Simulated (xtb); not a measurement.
xtb input (GFN2-xTB):

```bash
xtb mol.xyz --gfn 2 --ohess tight --chrg 0 --uhf 2
```
mol.xyz:
```
5

F     -1.07697778    -0.76214794    -0.04086672
C     -0.02663216     0.10657098    -0.01026037
F      1.10529047    -0.71152825    -0.09669269
H     -0.03315249     0.56784779     0.98165784
H     -0.02052722     0.75172362    -0.81303729
```

End of the output (the run is a triplet, and one C–F bond breaks during the optimisation, so the values are for a CH2F···F complex, not intact CH2F2):

```
optimized geometry written to: xtbopt.xyz

           -------------------------------------------------
          | TOTAL ENERGY              -12.432173592410 Eh   |
          | TOTAL ENTHALPY            -12.402887826515 Eh   |
          | TOTAL FREE ENERGY         -12.435818046187 Eh   |
          | GRADIENT NORM               0.000099226442 Eh/α |
          | HOMO-LUMO GAP              12.214988528319 eV   |
           -------------------------------------------------

------------------------------------------------------------------------
------------------------------------------------------------------------
 total:
 SCF:
 ANC optimizer:
 analytical hessian:
```
